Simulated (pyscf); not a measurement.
H₃C–Al(CH₃)–NH₂ -> CH₄ + H₃C–Al=NH, an elimination (singlet surface; Al–C, H–N broken, C–H formed). Single points on ωB97X-D3(BJ)/def2-SVP structures (PySCF, gas phase). Correlated levels are frozen-core, on RHF or UHF. ΔMP2 is the change of the MP2 total energy from the triple- to the quadruple-zeta basis. Energies in eV from the reactant's lowest minimum found.

Small-basis levels: PySCF, no dispersion term, spherical d functions. AM1 to PM7: differences of heats of formation from MOPAC, which are fitted to 298 K values and so differ in kind from electronic energies by zero-point and thermal terms. GFN2-xTB: tblite. Cost: rough CPU time at the saddle relative to B3LYP/6-31G*, from one job on a shared machine.

```
level                             barrier  reaction energy        cost
--------------------------------  -------  ---------------  ----------
HF/6-31G*                            4.10            +2.76        0.07
SVWN5/6-31G*                         2.69            +2.70         1.0
BP86/6-31G*                          2.89            +2.34           1
PBE/6-31G*                           2.87            +2.41           1
B3LYP/STO-3G                         4.90            +4.31         0.5
B3LYP/3-21G                          3.41            +2.63         0.7
B3LYP/LANL2DZ                        3.42            +2.43         0.7
M06-2X/6-31G*                        3.30            +2.68           2
B3LYP/6-311+G**                      3.20            +2.47           2
GFN2-xTB                             2.20            +1.94           –
PM6                                  4.27            +2.53           –
PM7                                  1.22            +0.23           –
CCSD(T)/def2-TZVPP + ΔMP2(QZVPP)     3.20            +2.61           –
```

Against the last row the barrier runs from -1.97 (PM7) to +1.71 eV (B3LYP/STO-3G); B3LYP/6-311+G** happens to lie closest here (0.00 eV apart). At SVWN5/6-31G* this geometry lies just under the separated products. That alone doesn't rule out a barrier, since the products can bind weakly in a complex before they part; the entry is a single point on another level's saddle. CCSD(T)/def2-TZVPP + ΔMP2(QZVPP) has limits of its own. At the saddle there is also a short Al–H contact that neither side keeps. This is the saddle that the search found; another between the same sides may lie lower. The CCSD(T) − MP2 part came from the unnamed code, without density fitting, on the same reference.
